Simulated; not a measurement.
The input, for the program:

```yaml
crystal:
  periodic: [false, false, false]
  atoms:
    - {symbol: N, position_ang: [0.000000, 0.000000, 0.000000]}
    - {symbol: H, position_ang: [1.024021, 0.013755, -0.000070]}
    - {symbol: H, position_ang: [-0.523923, 0.879946, -0.002762]}
    - {symbol: H, position_ang: [-0.500098, -0.893701, 0.002832]}
basis:
  gaussian: {orbitals: def2-SVP}
total_charge: 1
magnetization: {spin_polarized: false, initial_magnetization: 1}
correlation: {method: qcisd_t, electrons: outside_noble_gas}
scf: {lower_state_search: off}
output: {forces: true}
```

```sh
$ dft run in.yaml --threads 1 --pin off --events-out ev --progress --plain --max-ram 2393MiB
```

(1) How does this run end?

Answers

(1) Refused. The input was made wrong on purpose (a method name that the input doesn't accept), so the run isn't a sound calculation of what was asked.
```
Error: YAML parse error: error: line 12 column 23: unknown variant `qcisd_t`, expected one of mp2, rpa, ccsd, ccsd_t, bccd, bccd_t, ccsdt, ccsdt_q, ccsdt_q_b, ccsdtq, fci, sc_nevpt2, fic_nevpt4_sd, fic_mrcisd_q, fic_mrcisd_q_relaxed
  --> <input>:12:23
   |
10 | total_charge: 1
11 | magnetization: {spin_polarized: false, initial_magnetization: 1}
12 | correlation: {method: qcisd_t, electrons: outside_noble_gas}
   |                       ^ unknown variant `qcisd_t`, expected one of mp2, rpa, ccsd, ccsd_t, bccd, bccd_t, ccsdt, ccsdt_q, ccsdt_q_b, ccsdtq, fci, sc_nevpt2, fic_nevpt4_sd, fic_mrcisd_q, fic_mrcisd_q_relaxed
13 | scf: {lower_state_search: off}
14 | output: {forces: true}
   |
```

The CCSD(T)/def2-SVP run behind this (4 atoms in its input) lasted 0.03 s of wall time on one thread of Intel Xeon Platinum 8259CL. The host was shared with other jobs. The program was a development build.
